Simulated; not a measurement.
System: BiOCl (P4/nmm, No. 129). Method: PBE (PAW).

Numerical settings: plane-wave cutoff 500 eV, scalar-relativistic PAW data made under PBE.

Computed at the level's own relaxed cell.

What does this level give for the equilibrium volume per atom, lattice constant a and c axis length?


- equilibrium volume per atom: 20.81 Å³/atom
- lattice constant a: 3.909 Å
- c axis length: 8.171 Å

Note: the volume lies 13 % above that of the published cell; the cell has widely spaced layers and the level no dispersion term, so their spacing and the moduli can rest on weak binding.

Spin–orbit coupling is not included; it can shift volumes and moduli of such heavy elements.

Cost on a shared machine: about 6 core-minutes (a rough figure).

The program is a code for electronic structure.
